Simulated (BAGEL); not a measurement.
**C2H4FNO (SMILES C/N=C(/O)F) at HF/cc-pVDZ (density fitting with qzvpp-jkfit)**

What is the vertical ionisation energy of C2H4FNO at HF/cc-pVDZ (density fitting with qzvpp-jkfit)? 

Program for the calculation: BAGEL 1.2.2.

2 further runs of the same task are left out: 2 set aside as unsound or not needed.

## (1) Starting point

The species is C2H4FNO (9 atoms), meant as a singlet with charge 0. As SMILES, `C/N=C(/O)F`. The shape is that of a PBE0-D4/def2-TZVP optimisation. This is one conformer, not always the lowest.

Bond lengths: C1–N2 1.441 Å, N2–C3 1.244 Å, C3–O4 1.328 Å, C3–F5 1.328 Å, C1–H6 1.093 Å, C1–H7 1.093 Å, C1–H8 1.094 Å, O4–H9 0.965 Å. Some angles: C1–N2–C3 121.0°, N2–C3–O4 125.4°, N2–C3–F5 126.3°, O4–C3–F5 108.4°, N2–C1–H6 109.1°, N2–C1–H7 109.1°, N2–C1–H8 114.1°, C3–O4–H9 106.2°, H6–C1–H7 107.0°, H6–C1–H8 108.6°.

## (2) A single-point energy at HF/cc-pVDZ (density fitting with qzvpp-jkfit)

calc.json

```json
{ "bagel" : [

{
  "title" : "molecule",
  "basis" : "cc-pvdz.json",
  "df_basis" : "qzvpp-jkfit",
  "angstrom" : true,
  "geometry" : [
    { "atom" : "C", "xyz" : [    1.128200,    0.409700,    0.602900 ] },
    { "atom" : "N", "xyz" : [    0.237000,   -0.519200,   -0.045400 ] },
    { "atom" : "C", "xyz" : [   -0.887500,   -0.159600,   -0.437800 ] },
    { "atom" : "O", "xyz" : [   -1.775900,   -0.939200,   -1.043000 ] },
    { "atom" : "F", "xyz" : [   -1.406500,    1.057900,   -0.326400 ] },
    { "atom" : "H", "xyz" : [    2.061600,    0.464500,    0.037400 ] },
    { "atom" : "H", "xyz" : [    1.378300,    0.031500,    1.597100 ] },
    { "atom" : "H", "xyz" : [    0.721900,    1.420000,    0.705400 ] },
    { "atom" : "H", "xyz" : [   -1.368600,   -1.811800,   -1.107200 ] }
  ]
},
{ "title" : "hf" },
{ "title" : "print", "file" : "orbitals.molden", "orbitals" : true }

]}
```

The basis set cc-pVDZ is read from a file made from the Basis Set Exchange's data (not shown).

Run with:

```bash
BAGEL_NUM_THREADS=1 BAGEL calc.json > calc.out
```

Log:

```text
* using 1 threads per process

  ===============================================================
  ===============================================================

  *** Geometry ***

  { "atom" : "C", "xyz" : [      2.131989,      0.774221,      1.139316 ] },
  { "atom" : "N", "xyz" : [      0.447865,     -0.981146,     -0.085794 ] },
  { "atom" : "C", "xyz" : [     -1.677132,     -0.301600,     -0.827322 ] },
  { "atom" : "O", "xyz" : [     -3.355965,     -1.774831,     -1.970984 ] },
  { "atom" : "F", "xyz" : [     -2.657900,      1.999141,     -0.616807 ] },
  { "atom" : "H", "xyz" : [      3.895859,      0.877778,      0.070676 ] },
  { "atom" : "H", "xyz" : [      2.604610,      0.059526,      3.018082 ] },
  { "atom" : "H", "xyz" : [      1.364193,      2.683411,      1.333013 ] },
  { "atom" : "H", "xyz" : [     -2.586279,     -3.423806,     -2.092305 ] },

  Number of auxiliary basis functions:      453

  Since a DF basis is specified, we compute 2- and 3-index integrals:
    o Being stored without compression. Storage requirement is 0.029 GB

  Number of basis functions:       90
  Number of electrons      :       40

    * METHOD: MOLECULE                             0.32

  *** RHF ***

  === Nuclear Repulsion ===
   181.1654126322

      * DIIS with orbital gradients will be used.

  === RHF iteration (cc-pvdz.json) ===
      0       -306.57421361          0.01687239           0.07
      1       -306.75375070          0.01097873           0.07
      2       -306.82467995          0.00151444           0.07
      3       -306.82696572          0.00055213           0.07
      4       -306.82723318          0.00015874           0.07
      5       -306.82728558          0.00009838           0.07
      6       -306.82729845          0.00003590           0.07
      7       -306.82730157          0.00000824           0.08
      8       -306.82730166          0.00000364           0.07
      9       -306.82730167          0.00000127           0.07
     10       -306.82730168          0.00000039           0.07
     11       -306.82730168          0.00000014           0.07
     12       -306.82730168          0.00000005           0.07
     13       -306.82730168          0.00000002           0.07
     14       -306.82730168          0.00000000           0.07
    * SCF iteration converged.

    * Permanent dipole moment:
           (   -0.307228,     0.274589,    -0.058055) a.u.

    * METHOD: HF                                   1.23

    * METHOD: PRINT                                0.02

  ===============================================================
```

Wall time 1.8 s (1 thread of Intel Xeon Platinum 8259CL at 2.50GHz (Skylake/Cascade Lake), shared host); peak memory 0.11 GiB.

## (3) The doublet cation, same level

calc.json

```json
{ "bagel": [

{
  "title": "molecule",
  "basis": "cc-pvdz.json",
  "df_basis": "qzvpp-jkfit",
  "angstrom": true,
  "geometry": [
    { "atom": "C", "xyz": [       1.128200,       0.409700,       0.602900 ] },
    { "atom": "N", "xyz": [       0.237000,      -0.519200,      -0.045400 ] },
    { "atom": "C", "xyz": [      -0.887500,      -0.159600,      -0.437800 ] },
    { "atom": "O", "xyz": [      -1.775900,      -0.939200,      -1.043000 ] },
    { "atom": "F", "xyz": [      -1.406500,       1.057900,      -0.326400 ] },
    { "atom": "H", "xyz": [       2.061600,       0.464500,       0.037400 ] },
    { "atom": "H", "xyz": [       1.378300,       0.031500,       1.597100 ] },
    { "atom": "H", "xyz": [       0.721900,       1.420000,       0.705400 ] },
    { "atom": "H", "xyz": [      -1.368600,      -1.811800,      -1.107200 ] }
  ]
},

{
  "title": "uhf",
  "charge": 1,
  "nopen": 1
},

{
  "title": "print",
  "file": "orbitals.molden",
  "orbitals": true
}

]}
```

The basis set cc-pVDZ is read from a file made from the Basis Set Exchange's data (not shown).

Run with:

```bash
BAGEL_NUM_THREADS=1 BAGEL calc.json > calc.out
```

Log:

```text
* using 1 threads per process

  ===============================================================
  ===============================================================

  *** Geometry ***

  { "atom" : "C", "xyz" : [      2.131989,      0.774221,      1.139316 ] },
  { "atom" : "N", "xyz" : [      0.447865,     -0.981146,     -0.085794 ] },
  { "atom" : "C", "xyz" : [     -1.677132,     -0.301600,     -0.827322 ] },
  { "atom" : "O", "xyz" : [     -3.355965,     -1.774831,     -1.970984 ] },
  { "atom" : "F", "xyz" : [     -2.657900,      1.999141,     -0.616807 ] },
  { "atom" : "H", "xyz" : [      3.895859,      0.877778,      0.070676 ] },
  { "atom" : "H", "xyz" : [      2.604610,      0.059526,      3.018082 ] },
  { "atom" : "H", "xyz" : [      1.364193,      2.683411,      1.333013 ] },
  { "atom" : "H", "xyz" : [     -2.586279,     -3.423806,     -2.092305 ] },

  Number of auxiliary basis functions:      453

  Since a DF basis is specified, we compute 2- and 3-index integrals:
    o Being stored without compression. Storage requirement is 0.029 GB

  Number of basis functions:       90
  Number of electrons      :       40

    * METHOD: MOLECULE                             0.34

  *** Open-shell HF ***

  === Nuclear Repulsion ===
   181.1654126322

      * DIIS with orbital gradients will be used.

  === UHF iteration (cc-pvdz.json) ===
      0       -306.23674444          0.03197809           0.14
      1       -306.39498444          0.02175487           0.16
      2       -306.44317087          0.01412910           0.16
      3       -306.47776380          0.00205238           0.18
      4       -306.48045235          0.00111505           0.20
      5       -306.48136057          0.00049919           0.15
      6       -306.48166291          0.00014271           0.15
      7       -306.48169432          0.00010643           0.14
      8       -306.48170909          0.00007055           0.18
      9       -306.48173122          0.00004121           0.17
     10       -306.48173788          0.00002345           0.14
     11       -306.48174107          0.00001458           0.15
     12       -306.48174224          0.00000716           0.14
     13       -306.48174242          0.00000273           0.17
     14       -306.48174244          0.00000119           0.15
     15       -306.48174245          0.00000064           0.16
     16       -306.48174245          0.00000035           0.17
     17       -306.48174245          0.00000022           0.16
     18       -306.48174245          0.00000016           0.19
     19       -306.48174245          0.00000013           0.16
     20       -306.48174245          0.00000008           0.15
     21       -306.48174245          0.00000007           0.14
     22       -306.48174245          0.00000006           0.14
     23       -306.48174245          0.00000006           0.15
     24       -306.48174245          0.00000006           0.15
     25       -306.48174245          0.00000006           0.14
     26       -306.48174245          0.00000005           0.15
     27       -306.48174245          0.00000004           0.16
     28       -306.48174245          0.00000004           0.14
     29       -306.48174245          0.00000003           0.15
     30       -306.48174245          0.00000002           0.15
     31       -306.48174245          0.00000001           0.14
     32       -306.48174245          0.00000001           0.15
    * SCF iteration converged.

    * S^2 (UHF) is 0.7737

    * Permanent dipole moment:
           (   -0.864756,     0.735443,    -0.173806) a.u.

    * METHOD: UHF                                  5.36

    * METHOD: PRINT                                0.02

  ===============================================================
```

Run time: 6 s. Hardware: 1 thread of Intel Xeon Platinum 8259CL at 2.50GHz (Skylake/Cascade Lake), shared host; peak memory 0.12 GiB.

## (4) Outcome

Level: HF/cc-pVDZ (density fitting with qzvpp-jkfit).

| quantity | value |
| --- | --- |
| singlet C2H4FNO: total energy | -306.82730 Eh |
| singlet C2H4FNO: dipole moment | 1.06 D |
| singlet C2H4FNO: HOMO energy | -10.94 eV |
| singlet C2H4FNO: LUMO energy | 5.08 eV |
| singlet C2H4FNO: HOMO–LUMO gap | 16.02 eV |
| doublet cation: total energy | -306.48174 Eh |
| doublet cation: ⟨S²⟩ | 0.774 |
| vertical ionisation energy (to the doublet cation) | 9.403 eV |

The vertical ionisation energy comes to 9.40 eV (217 kcal/mol). The negative HOMO energy of the first species, 10.94 eV, lies 1.54 eV above that difference.
